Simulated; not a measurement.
# HO−: geometry and frequencies at several levels

The task, for HO−: geometry and frequencies at several levels. Charge -1.

Method: the levels named in each step.

## (1) The system as given

Bond lengths: O1–H2 0.976 Å.

Structure file:

```xyz
2

O     0.0000    0.0000    0.0012
H     0.0000    0.0000    0.9776
```

## (2) Relaxation, HF/STO-3G

input.yaml reads:

```yaml
crystal:
  periodic: [false, false, false]
  atoms:
    - { symbol: O, position_ang: [0.0, 0.0, 0.00121667] }
    - { symbol: H, position_ang: [0.0, 0.0, 0.97762333] }
total_charge: -1
basis:
  gaussian: { orbitals: STO-3G }
hamiltonian:
  xc: hf
relax:
  f_tol: 0.002
  max_steps: 150
```

Run with:

```console
> dft run input.yaml --threads 1 --pin off --max-ram 2560MiB --backend cpu --events-out ev --progress --plain --runs-dir out
```

Output, shortened:

```text
Warning: RAYON_NUM_THREADS=1 ignored (pool sized by the plan → 1); use --threads N
[...]
Functional definition: HF
[...]
77 factors; integrals over basis functions are off by at most 1.1e-6 eV
[...]
mean field -2015.23314440 eV, -74.0584520825 hartree, gradient 2.5e-5 eV, S^2 0.000000; 0 other end points of the search recorded, 0 dependent functions left out
[...]
reference -2015.23314440 eV, -74.0584520825 hartree; 5, 5 occupied and 1, 1 virtual orbitals, 77 factors
relax step   1: F+E_penalty+E_count = -2015.23314440 eV  Δ(F+E_penalty+E_count) = +0.000e0 eV  max|allowed force component| = 4.277e0 eV/Å  Δτ_max = 0.0000 Å  (15 SCF iters, accepted)
[...]
relax step   4: F+E_penalty+E_count = -2015.41178935 eV  Δ(F+E_penalty+E_count) = -2.892e-4 eV  max|allowed force component| = 7.614e-3 eV/Å  Δτ_max = 0.0021 Å  (17 SCF iters, accepted)
[...]
relax step   5: F+E_penalty+E_count = -2015.41179017 eV  Δ(F+E_penalty+E_count) = -8.170e-7 eV  max|allowed force component| = 2.898e-4 eV/Å  Δτ_max = 0.0001 Å  (17 SCF iters, accepted)
77 factors; integrals over basis functions are off by at most 1.1e-6 eV
mean field -2015.41179017 eV, -74.0650171936 hartree, gradient 1.4e-6 eV, S^2 0.000000; 1 other end points of the search recorded, 0 dependent functions left out
[...]
reference -2015.41179017 eV, -74.0650171936 hartree; 5, 5 occupied and 1, 1 virtual orbitals, 77 factors
Total energy: -2015.41179017 eV, -74.0650171936 hartree
Atom 0 at     0.000000    -0.000000    -0.044534 Å, force    -0.000000    -0.000000    -0.000290 eV/Å
Atom 1 at    -0.000000     0.000000     1.023374 Å, force     0.000000     0.000000     0.000290 eV/Å
Dipole moment:    -0.000000    -0.000000    -0.026912 e Å
```

Run time: 0.11 s. Hardware: 1 thread of AMD EPYC 9R45 (Zen 5), shared host; peak memory 0.089 GiB.

Step by step:

| step | E - E(step 1) (eV) | largest force component (eV/Å) |
| --- | --- | --- |
| 1 | 0.0000 | 4.2772 |
| 2 | -0.1662 | 0.9871 |
| 3 | -0.1784 | 0.1446 |
| 4 | -0.1786 | 0.0076 |
| 5 | -0.1786 | 0.0003 |

Step 1 is the start.

Before: Bond lengths: O1–H2 0.976 Å.

After: Bond lengths: O1–H2 1.068 Å.

## (3) Frequencies, HF/STO-3G

input.yaml reads:

```yaml
crystal:
  periodic: [false, false, false]
  atoms:
    - { symbol: O, position_ang: [0.0, 0.0, -0.04453371] }
    - { symbol: H, position_ang: [0.0, 0.0, 1.02337371] }
total_charge: -1
basis:
  gaussian: { orbitals: STO-3G }
hamiltonian:
  xc: hf
phonons: {}
```

Run with:

```console
> dft run input.yaml --threads 1 --pin off --max-ram 2560MiB --backend cpu --events-out ev --progress --plain --runs-dir out
```

Output, shortened:

```text
Warning: RAYON_NUM_THREADS=1 ignored (pool sized by the plan → 1); use --threads N
[...]
[... 1 set-up line as earlier in the session ...]
[...]
77 factors; integrals over basis functions are off by at most 1.1e-6 eV
[...]
mean field -2015.41179017 eV, -74.0650171936 hartree, gradient 3.9e-5 eV, S^2 0.000000; 0 other end points of the search recorded, 0 dependent functions left out
[...]
reference -2015.41179017 eV, -74.0650171936 hartree; 5, 5 occupied and 1, 1 virtual orbitals, 77 factors
[...]
77 factors; integrals over basis functions are off by at most 1.1e-6 eV
[...]
mean field -2015.41179017 eV, -74.0650171936 hartree, gradient 2.4e-6 eV, S^2 0.000000; 0 other end points of the search recorded, 0 dependent functions left out
[...]
reference -2015.41179017 eV, -74.0650171936 hartree; 5, 5 occupied and 1, 1 virtual orbitals, 77 factors
[...]
77 factors; integrals over basis functions are off by at most 1.1e-6 eV
[...]
77 factors; integrals over basis functions are off by at most 1.1e-6 eV
[...]
mean field -2015.41168063 eV, -74.0650131680 hartree, gradient 1.4e-6 eV, S^2 0.000000; 0 other end points of the search recorded, 0 dependent functions left out
[...]
reference -2015.41168063 eV, -74.0650131680 hartree; 5, 5 occupied and 1, 1 virtual orbitals, 77 factors
[...]
77 factors; integrals over basis functions are off by at most 1.1e-6 eV
mean field -2015.41167809 eV, -74.0650130748 hartree, gradient 1.4e-6 eV, S^2 0.000000; 0 other end points of the search recorded, 0 dependent functions left out
[...]
reference -2015.41167809 eV, -74.0650130748 hartree; 5, 5 occupied and 1, 1 virtual orbitals, 77 factors
Total energy: -2015.41179017 eV, -74.0650171936 hartree
Atom 0 at     0.000000     0.000000    -0.044534 Å, force     0.000000     0.000000    -0.000280 eV/Å
Atom 1 at     0.000000     0.000000     1.023374 Å, force    -0.000000    -0.000000     0.000280 eV/Å
Dipole moment:    -0.000000     0.000000    -0.026911 e Å
Vibrations: 3188.86 cm⁻¹, zero-point energy 0.197684 eV
```

Run time: 0.12 s. Hardware: 1 thread of AMD EPYC 9R45 (Zen 5), shared host; peak memory 0.085 GiB.

Harmonic frequencies (cm⁻¹; negative: imaginary): 3189.

## (4) Relaxation, HF/6-31G*

input.yaml reads:

```yaml
crystal:
  periodic: [false, false, false]
  atoms:
    - { symbol: O, position_ang: [0.0, 0.0, 0.00121667] }
    - { symbol: H, position_ang: [0.0, 0.0, 0.97762333] }
total_charge: -1
basis:
  gaussian: { orbitals: "6-31G*" }
hamiltonian:
  xc: hf
relax:
  f_tol: 0.002
  max_steps: 150
```

Run with:

```console
> dft run input.yaml --threads 1 --pin off --max-ram 2560MiB --backend cpu --events-out ev --progress --plain --runs-dir out
```

Output, shortened:

```text
Warning: RAYON_NUM_THREADS=1 ignored (pool sized by the plan → 1); use --threads N
[...]
[... 1 set-up line as earlier in the session ...]
[...]
165 factors; integrals over basis functions are off by at most 4.5e-4 eV
[...]
mean field -2049.73656428 eV, -75.3264293761 hartree, gradient 7.7e-6 eV, S^2 0.000000; 0 other end points of the search recorded, 0 dependent functions left out
[...]
reference -2049.73656428 eV, -75.3264293761 hartree; 5, 5 occupied and 12, 12 virtual orbitals, 165 factors
relax step   1: F+E_penalty+E_count = -2049.73656428 eV  Δ(F+E_penalty+E_count) = +0.000e0 eV  max|allowed force component| = 6.472e-1 eV/Å  Δτ_max = 0.0000 Å  (27 SCF iters, accepted)
[...]
relax step   3: F+E_penalty+E_count = -2049.74117765 eV  Δ(F+E_penalty+E_count) = -3.972e-4 eV  max|allowed force component| = 8.055e-3 eV/Å  Δτ_max = 0.0021 Å  (21 SCF iters, accepted)
[...]
relax step   4: F+E_penalty+E_count = -2049.74117831 eV  Δ(F+E_penalty+E_count) = -6.649e-7 eV  max|allowed force component| = 8.006e-5 eV/Å  Δτ_max = 0.0001 Å  (15 SCF iters, accepted)
165 factors; integrals over basis functions are off by at most 4.4e-4 eV
[...]
mean field -2049.74117831 eV, -75.3265989385 hartree, gradient 3.7e-6 eV, S^2 0.000000; 1 other end points of the search recorded, 0 dependent functions left out
[...]
reference -2049.74117831 eV, -75.3265989385 hartree; 5, 5 occupied and 12, 12 virtual orbitals, 165 factors
Total energy: -2049.74117831 eV, -75.3265989385 hartree
Atom 0 at    -0.000000    -0.000000     0.008219 Å, force    -0.000000     0.000000     0.000080 eV/Å
Atom 1 at     0.000000     0.000000     0.970621 Å, force     0.000000    -0.000000    -0.000080 eV/Å
Dipole moment:     0.000000    -0.000000     0.296781 e Å
```

Run time: 0.15 s. Hardware: 1 thread of AMD EPYC 9R45 (Zen 5), shared host; peak memory 0.092 GiB.

Step by step:

| step | energy from step 1 (eV) | largest force component (eV/Å) |
| --- | --- | --- |
| 1 | 0.0000 | 0.6472 |
| 2 | -0.0042 | 0.1949 |
| 3 | -0.0046 | 0.0081 |
| 4 | -0.0046 | 0.0001 |

Step 1 is the start.

Before: Bond lengths: O1–H2 0.976 Å.

After: Bond lengths: O1–H2 0.962 Å.

## (5) Frequencies, HF/6-31G*

input.yaml reads:

```yaml
crystal:
  periodic: [false, false, false]
  atoms:
    - { symbol: O, position_ang: [0.0, 0.0, 0.00821888] }
    - { symbol: H, position_ang: [0.0, 0.0, 0.97062112] }
total_charge: -1
basis:
  gaussian: { orbitals: "6-31G*" }
hamiltonian:
  xc: hf
phonons: {}
```

Run with:

```console
> dft run input.yaml --threads 1 --pin off --max-ram 2560MiB --backend cpu --events-out ev --progress --plain --runs-dir out
```

Output, shortened:

```text
Warning: RAYON_NUM_THREADS=1 ignored (pool sized by the plan → 1); use --threads N
[...]
[... 1 set-up line as earlier in the session ...]
[...]
165 factors; integrals over basis functions are off by at most 4.4e-4 eV
[...]
mean field -2049.74117831 eV, -75.3265989385 hartree, gradient 8.3e-6 eV, S^2 0.000000; 0 other end points of the search recorded, 0 dependent functions left out
[...]
reference -2049.74117831 eV, -75.3265989385 hartree; 5, 5 occupied and 12, 12 virtual orbitals, 165 factors
[...]
165 factors; integrals over basis functions are off by at most 4.4e-4 eV
[...]
mean field -2049.74117831 eV, -75.3265989385 hartree, gradient 3.2e-7 eV, S^2 0.000000; 0 other end points of the search recorded, 0 dependent functions left out
[...]
reference -2049.74117831 eV, -75.3265989385 hartree; 5, 5 occupied and 12, 12 virtual orbitals, 165 factors
[...]
165 factors; integrals over basis functions are off by at most 4.4e-4 eV
[...]
165 factors; integrals over basis functions are off by at most 4.4e-4 eV
mean field -2049.74102676 eV, -75.3265933692 hartree, gradient 1.2e-6 eV, S^2 0.000000; 0 other end points of the search recorded, 0 dependent functions left out
[...]
reference -2049.74102676 eV, -75.3265933692 hartree; 5, 5 occupied and 12, 12 virtual orbitals, 165 factors
[...]
165 factors; integrals over basis functions are off by at most 4.3e-4 eV
[...]
mean field -2049.74102523 eV, -75.3265933127 hartree, gradient 1.2e-6 eV, S^2 0.000000; 0 other end points of the search recorded, 0 dependent functions left out
[...]
reference -2049.74102523 eV, -75.3265933127 hartree; 5, 5 occupied and 12, 12 virtual orbitals, 165 factors
Total energy: -2049.74117831 eV, -75.3265989385 hartree
Atom 0 at     0.000000     0.000000     0.008219 Å, force    -0.000000     0.000000     0.000081 eV/Å
Atom 1 at     0.000000     0.000000     0.970621 Å, force     0.000000    -0.000000    -0.000081 eV/Å
Dipole moment:     0.000000    -0.000000     0.296781 e Å
Vibrations: 3738.71 cm⁻¹, zero-point energy 0.231771 eV
```

Wall time 0.24 s (1 thread of AMD EPYC 9R45 (Zen 5), shared host); peak memory 0.084 GiB.

Harmonic frequencies (cm⁻¹; negative: imaginary): 3739.

## (6) Relaxation, LDA/def2-SVPD

input.yaml reads:

```yaml
crystal:
  periodic: [false, false, false]
  atoms:
    - { symbol: O, position_ang: [0.0, 0.0, 0.00121667] }
    - { symbol: H, position_ang: [0.0, 0.0, 0.97762333] }
total_charge: -1
basis:
  gaussian: { orbitals: def2-SVPD }
hamiltonian:
  xc: lda
relax:
  f_tol: 0.002
  max_steps: 150
```

Run with:

```console
> dft run input.yaml --threads 1 --pin off --max-ram 2560MiB --backend cpu --events-out ev --progress --plain --runs-dir out
```

Output, shortened:

```text
Warning: RAYON_NUM_THREADS=1 ignored (pool sized by the plan → 1); use --threads N
[...]
Functional definition: SPW92
[...]
249 factors; their error is unknown
[...]
mean field -2046.30758294 eV, -75.2004166359 hartree, gradient 4.5e-5 eV, S^2 0.000000; 0 other end points of the search recorded, 0 dependent functions left out
[...]
reference -2046.30760391 eV, -75.2004174066 hartree; 5, 5 occupied and 26, 26 virtual orbitals, 249 factors
relax step   1: F+E_penalty+E_count = -2046.30758294 eV  Δ(F+E_penalty+E_count) = +0.000e0 eV  max|allowed force component| = 1.757e-2 eV/Å  Δτ_max = 0.0000 Å  (23 SCF iters, accepted)
[...]
relax step   2: F+E_penalty+E_count = -2046.30758593 eV  Δ(F+E_penalty+E_count) = -2.995e-6 eV  max|allowed force component| = 4.610e-3 eV/Å  Δτ_max = 0.0001 Å  (15 SCF iters, accepted)
[...]
relax step   3: F+E_penalty+E_count = -2046.30758615 eV  Δ(F+E_penalty+E_count) = -2.208e-7 eV  max|allowed force component| = 7.335e-6 eV/Å  Δτ_max = 0.0000 Å  (15 SCF iters, accepted)
249 factors; their error is unknown
[...]
mean field -2046.30758615 eV, -75.2004167541 hartree, gradient 1.5e-5 eV, S^2 0.000000; 1 other end points of the search recorded, 0 dependent functions left out
[...]
reference -2046.30760713 eV, -75.2004175248 hartree; 5, 5 occupied and 26, 26 virtual orbitals, 249 factors
Total energy: -2046.30760713 eV, -75.2004175248 hartree
Atom 0 at    -0.000000     0.000000     0.001400 Å, force    -0.000000     0.000000    -0.000006 eV/Å
Atom 1 at     0.000000    -0.000000     0.977440 Å, force     0.000000    -0.000000     0.000006 eV/Å
Dipole moment:    -0.000000     0.000000     0.295946 e Å
```

It took 0.19 s on 1 thread of AMD EPYC 9R45 (Zen 5), shared host; peak memory 0.094 GiB.

Relaxation path:

```
step  energy from step 1 (eV)  largest force component (eV/Å)
   1                   0.0000                          0.0176
   2                   0.0000                          0.0046
   3                   0.0000                          0.0000
```

Step 1 is the start.

Before: Bond lengths: O1–H2 0.976 Å.

After: Bond lengths: O1–H2 0.976 Å.

(Continued in part 2 of 2.)
